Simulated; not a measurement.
# Competing steps

Reactants: C₂H₄O₂ (CC(=O)O) + H₂O (brackets give SMILES or just the links). Saddle points were found for several chosen steps; others may exist. Gas-phase electronic energies, without zero-point energy, by CCSD(T) at an estimated basis limit (MP2 extrapolated from triple and quadruple zeta, plus CCSD(T) − MP2 in triple zeta); the program, def2-TZVPP and QZVPP, frozen cores, on PBE0-D4/def2-TZVP structures. Extrapolation: Hartree–Fock as exp(−7.88 √X), correlation as X^−2.97. No counterpoise correction.

(1) Rank the steps by the energy of their saddle points, lowest first, and give each saddle's height above the lowest. (To be estimated.)
A. hydrogen shift through a shuttle, to C₂H₄O₂ (C=C(O)O) + H₂O (breaks or loosens C–H, H–O; forms H–O, H–O)
B. hydrogen shift through a shuttle, to C₂H₄O₂ (CC(=O)O) + H₂O (breaks or loosens H–O, H–O; forms H–O, H–O)

(2) Does the lowest of these saddles lead to the lowest end structure (the products still in contact)? (Judge from chemistry; the calculation decides.)

The T1 diagnostic stays at or below 0.015.

For scale, one of the runs: CCSD(T)/def2-TZVPP, 239 basis functions, launched by `dft run in.yaml --threads 4 --pin off --events-out ev --progress --plain --max-ram 9574MiB`. Hardware: 4 CPU threads of an Intel Xeon Platinum 8259CL, shared host. Wall time 110 s; peak host memory 5.1 GiB.

## Answers

(1) By the calculation: B (0.000 eV), A (1.608 eV). Heights count from the lowest.

The lowest of these saddles lies at 0.212 eV relative to the separated reactants.

(2) Computed: Yes. Relative to the separated reactants, the ends lie at -0.447 (C₂H₄O₂ (CC(=O)O) + H₂O); 0.845 (C₂H₄O₂ (C=C(O)O) + H₂O) eV.
